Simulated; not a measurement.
**How the smallest direct gap on the k points sampled of 2H MoTe2 moves with the method**

No measured gap is used here.

```json
[
 {"level (code)": "LDA+SOC", "value (eV)": "0.97", "cell (Å³/atom)": "24.96"},
 {"level (code)": "PBE+SOC", "value (eV)": "0.98", "cell (Å³/atom)": "24.96"},
 {"level (code)": "PBE-D3(BJ)", "value (eV)": "1.03", "cell (Å³/atom)": "24.17"},
 {"level (code)": "PBE-D4", "value (eV)": "1.06", "cell (Å³/atom)": "24.29"},
 {"level (code)": "r²SCAN+SOC", "value (eV)": "1.06", "cell (Å³/atom)": "24.96"},
 {"level (code)": "r²SCAN-D4", "value (eV)": "1.08", "cell (Å³/atom)": "25.87"},
 {"level (code)": "dielectric-dependent PBE hybrid", "value (eV)": "1.28", "cell (Å³/atom)": "24.96"}
]
```

At these levels the smallest gap is indirect and lower: LDA+SOC 0.67, PBE+SOC 0.69, PBE-D3(BJ) 0.59, PBE-D4 0.61, r²SCAN+SOC 0.81, r²SCAN-D4 0.91, dielectric-dependent PBE hybrid 0.95 eV. Computed values are for a static lattice. Levels without +SOC have no spin–orbit coupling; where heavier elements are present it shifts gaps, mostly down, and can invert bands.  The dielectric-dependent PBE hybrid took an exact-exchange fraction of 0.059 (1/ε∞ as computed). Values are at the measured cell; PBE-D3(BJ) at the level's own equilibrium cell; PBE-D4 at the level's own equilibrium cell; r²SCAN-D4 at the level's own equilibrium cell. Cutoffs and k meshes differ between the levels. The program's density-functional and Hartree–Fock values are scalar-relativistic unless marked +SOC, with PAW data made under PBE.

The program is a code for electronic structure.
